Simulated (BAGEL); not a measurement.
# PBE0/def2-TZVP (density fitting with qzvpp-jkfit) run of C2HNa (SMILES C#[C][Na])

Aim: the energy change on altering one bond length of C2HNa at PBE0/def2-TZVP (density fitting with qzvpp-jkfit), from 2 runs. 

The calculation is run with BAGEL 1.2.2.

1 further run of the same task is left out (set aside as unsound or not needed). Runs told in other sessions of the task aren't counted.

### Step 1. Starting point

C2HNa: 4 atoms, total charge 0, spin state singlet. SMILES: `C#[C][Na]`. Geometry: relaxed at PBE0-D4/def2-TZVP.

Bond lengths: C1–C2 1.222 Å, C2–Na3 2.213 Å, C1–H4 1.067 Å. Angles: C1–C2–Na3 180.0°, C2–C1–H4 180.0°.

### Step 2. A single-point energy at PBE0/def2-TZVP (density fitting with qzvpp-jkfit)

Input file calc.json:

```json
{ "bagel" : [

{
  "title" : "molecule",
  "basis" : "def2-tzvp.json",
  "df_basis" : "qzvpp-jkfit",
  "angstrom" : true,
  "geometry" : [
    { "atom" : "C", "xyz" : [   -0.068600,    0.869500,   -0.131400 ] },
    { "atom" : "C", "xyz" : [    0.043900,   -0.335200,    0.040400 ] },
    { "atom" : "Na", "xyz" : [    0.247400,   -2.516600,    0.351600 ] },
    { "atom" : "H", "xyz" : [   -0.167300,    1.921800,   -0.281000 ] }
  ]
},
{
  "title" : "ks",
  "xc_func" : "pbe0"
},
{
  "title" : "print",
  "file" : "orbitals.molden",
  "orbitals" : true
}

]}
```

The basis set def2-TZVP is read from a file made from the Basis Set Exchange's data (not shown).

Launch:

```console
$ BAGEL_NUM_THREADS=1 BAGEL calc.json > calc.out
```

The log of the run:

```text
* using 1 threads per process

  ===============================================================
  ===============================================================

  *** Geometry ***

  { "atom" : "C", "xyz" : [     -0.129635,      1.643117,     -0.248310 ] },
  { "atom" : "C", "xyz" : [      0.082959,     -0.633436,      0.076345 ] },
  { "atom" : "Na", "xyz" : [      0.467518,     -4.755685,      0.664428 ] },
  { "atom" : "H", "xyz" : [     -0.316151,      3.631676,     -0.531013 ] },

  Number of auxiliary basis functions:      280

  Since a DF basis is specified, we compute 2- and 3-index integrals:
    o Being stored without compression. Storage requirement is 0.022 GB

  Number of basis functions:      100
  Number of electrons      :       24

    * METHOD: MOLECULE                             0.07

  *** Kohn-Sham DFT ***

    * Removing 5441 points whose weight is below 1.00e-10
    * Grid points: 54183

  === Nuclear Repulsion ===
    47.1933841118

       - DIIS with orbital gradients will be used.

  === KS iteration (pbe0 / def2-tzvp.json) ===
      0       -217.49563465          0.13759861           0.14
      1       -219.00369125          0.18233761           0.14
      2       -225.01372978          0.12489374           0.14
      3       -234.15029394          0.09810365           0.14
      4       -238.69370875          0.01939857           0.14
      5       -238.82090218          0.00956367           0.14
      6       -238.84621303          0.00375871           0.14
      7       -238.84832664          0.00253142           0.14
      8       -238.84999537          0.00020529           0.14
      9       -238.85001570          0.00003198           0.14
     10       -238.85001613          0.00000652           0.14
     11       -238.85001616          0.00000135           0.14
     12       -238.85001616          0.00000026           0.14
     13       -238.85001616          0.00000005           0.14
     14       -238.85001616          0.00000003           0.14
     15       -238.85001616          0.00000000           0.14
    * SCF iteration converged.

    * Permanent dipole moment:
           (   -0.273166,     2.931072,    -0.418425) a.u.

    * METHOD: KS                                   2.43

    * METHOD: PRINT                                0.01

  ===============================================================
```

It took 2.6 s on 1 thread of Intel Xeon 6975P-C (Granite Rapids), shared host; peak memory 0.27 GiB.

### Step 3. The distorted shape

Input file input.json:

```json
{ "bagel" : [

{
  "title" : "molecule",
  "basis" : "def2-tzvp.json",
  "df_basis" : "qzvpp-jkfit",
  "angstrom" : true,
  "geometry" : [
    { "atom" : "C", "xyz" : [      -0.124848,       1.471834,      -0.217298 ] },
    { "atom" : "C", "xyz" : [       0.043900,      -0.335200,       0.040400 ] },
    { "atom" : "Na", "xyz" : [       0.247400,      -2.516600,       0.351600 ] },
    { "atom" : "H", "xyz" : [      -0.223548,       2.524134,      -0.366898 ] }
  ]
},

{
  "title" : "ks",
  "xc_func" : "pbe0"
},

{
  "title" : "print",
  "file" : "orbitals.molden",
  "orbitals" : true
}

]}
```

The basis set def2-TZVP is read from a file made from the Basis Set Exchange's data (not shown).

Launch:

```console
$ BAGEL_NUM_THREADS=1 BAGEL input.json > input.out
```

The log of the run:

```text
* using 1 threads per process

  ===============================================================
  ===============================================================

  *** Geometry ***

  { "atom" : "C", "xyz" : [     -0.235929,      2.781363,     -0.410634 ] },
  { "atom" : "C", "xyz" : [      0.082959,     -0.633436,      0.076345 ] },
  { "atom" : "Na", "xyz" : [      0.467518,     -4.755685,      0.664428 ] },
  { "atom" : "H", "xyz" : [     -0.422444,      4.769922,     -0.693337 ] },

  Number of auxiliary basis functions:      280

  Since a DF basis is specified, we compute 2- and 3-index integrals:
    o Being stored without compression. Storage requirement is 0.022 GB

  Number of basis functions:      100
  Number of electrons      :       24

    * METHOD: MOLECULE                             0.07

  *** Kohn-Sham DFT ***

    * Removing 4871 points whose weight is below 1.00e-10
    * Grid points: 54753

  === Nuclear Repulsion ===
    40.0151405949

       - DIIS with orbital gradients will be used.

  === KS iteration (pbe0 / def2-tzvp.json) ===
      0       -209.64209879          0.15079160           0.14
      1       -158.80722141          0.14544112           0.14
      2       -142.87320366          0.21168593           0.14
      3       -222.63326737          0.09966042           0.14
      4       -234.64066630          0.07335413           0.14
      5       -233.31419880          0.11665408           0.14
      6       -236.24080810          0.06286342           0.14
      7       -238.24239635          0.02865715           0.14
      8       -237.65523667          0.04773206           0.14
      9       -237.43368150          0.05639736           0.14
     10       -238.40336968          0.02521686           0.14
     11       -238.54552297          0.01490041           0.14
     12       -238.55432475          0.01368321           0.14
     13       -238.59984853          0.00664713           0.14
     14       -238.60938758          0.00363202           0.14
     15       -238.61334801          0.00021007           0.14
     16       -238.61336166          0.00002494           0.14
     17       -238.61336180          0.00001204           0.14
     18       -238.61336184          0.00000139           0.14
     19       -238.61336184          0.00000039           0.14
     20       -238.61336184          0.00000006           0.14
     21       -238.61336184          0.00000002           0.14
     22       -238.61336184          0.00000000           0.14
    * SCF iteration converged.

    * Permanent dipole moment:
           (   -0.321141,     3.445514,    -0.491871) a.u.

    * METHOD: KS                                   3.47

    * METHOD: PRINT                                0.01

  ===============================================================
```

Run time: 3.9 s. Hardware: 1 thread of Intel Xeon 6975P-C (Granite Rapids), shared host; peak memory 0.27 GiB.

### Step 4. Outcome

Level: PBE0/def2-TZVP (density fitting with qzvpp-jkfit).

```
                                                         quantity          value
                                        first shape: total energy  -238.85002 Eh
                                       first shape: dipole moment         7.56 D
                                         first shape: HOMO energy       -5.88 eV
                                         first shape: LUMO energy       -1.42 eV
                                       first shape: HOMO–LUMO gap        4.45 eV
                                    distorted shape: total energy  -238.61336 Eh
                                   distorted shape: dipole moment         8.88 D
                                     distorted shape: HOMO energy       -4.58 eV
                                     distorted shape: LUMO energy       -1.81 eV
                                   distorted shape: HOMO–LUMO gap        2.77 eV
energy change with the C1–C2 bond stretched from 1.222 to 1.833 Å       6.440 eV
```

**Reading.** With the C1–C2 bond stretched from 1.222 to 1.833 Å the energy rises by 6.44 eV (149 kcal/mol). A restricted reference can't describe the breaking bond well at this length.
